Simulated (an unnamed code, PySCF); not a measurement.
This unnamed-code input computes a PBE/def2-TZVPD energy:

Unnamed-code input:
```yaml
crystal:
  periodic: [false, false, false]
  atoms:
    - {symbol: Al, position_ang: [-0.00000000, -0.00000000, -0.11472573]}
    - {symbol: H, position_ang: [0.00000000, 0.00000000, 1.49143454]}
basis:
  gaussian:
    orbitals: def2-TZVPD
hamiltonian:
  xc: {name: PBE}
magnetization: {spin_polarized: true, initial_magnetization: 2}
output: {forces: true}
```

Problem. Write an input for the same energy in PySCF and say what it gives.

Solution. 
```python
from pyscf import gto, scf, dft

mol = gto.M(
    atom='''
    Al   -0.00000000   -0.00000000   -0.11472573
    H     0.00000000    0.00000000    1.49143454
    ''',
    basis='def2-tzvpd',
    charge=0,
    spin=2,
    symmetry='C2v',
    verbose=4,
)

mf = dft.UKS(mol, xc='pbe').density_fit(auxbasis='def2-universal-jkfit')
mf.grids.level = 3
mf.conv_tol = 1e-9
mf.max_cycle = 100
mf.max_memory = 1500
mf.kernel()
if not mf.converged:
    mf = mf.newton()
    mf.kernel(mf.make_rdm1())
mf.analyze()
```
It gives -242.77540 Eh, and the unnamed code -242.77538 Eh, a difference of 0.02 mEh, from the treatment of integrals and grids.

This is an excited triplet: at this geometry the singlet lies 1.87 eV lower at CCSD(T)/CBS(aug-cc-pV(T+d)Z,aug-cc-pV(Q+d)Z).
